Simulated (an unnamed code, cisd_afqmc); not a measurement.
Species: HS, charge 0, doublet. HS (SMILES [SH], doublet).
wB97X-D3(BJ)/def2-SVP geometry:
```xyz
2

S      0.0000     0.0000    -0.0795
H      0.0000     0.0000     1.2713
```
Charge 0, spin multiplicity 2.

Total energies in cc-pV(Q+d)Z, 7 correlated electrons, 5 frozen orbitals. Radicals and triplets start from unrestricted determinants; spin-orbit coupling is neglected. Cores are frozen in correlated methods. No relativity. AFQMC is phaseless with a CISD trial state; ± is one standard error, without the phaseless bias. Outlying blocks are dropped, and bars are widened where a walk drifts. Over all cases where full CI ran beside it in this data, AFQMC minus full CI had a median of +0.1 mEh and passed +0.4 mEh in a tenth of the cases.

```json
[
 {"method": "HF", "program": "unnamed code", "energy (Eh)": "-398.10978", "minus AFQMC/CISD (mEh)": "196.4 ± 0.1"},
 {"method": "MP2", "program": "unnamed code", "energy (Eh)": "-398.27477", "minus AFQMC/CISD (mEh)": "31.4 ± 0.1"},
 {"method": "CCSD", "program": "unnamed code", "energy (Eh)": "-398.29807", "minus AFQMC/CISD (mEh)": "8.1 ± 0.1"},
 {"method": "CCSD(T)", "program": "unnamed code", "energy (Eh)": "-398.30556", "minus AFQMC/CISD (mEh)": "0.6 ± 0.1"},
 {"method": "AFQMC/CISD", "program": "cisd_afqmc", "energy (Eh)": "-398.3062 ± 0.0001", "minus AFQMC/CISD (mEh)": "0.0"}
]
```

The unnamed code is a program for electronic structure.
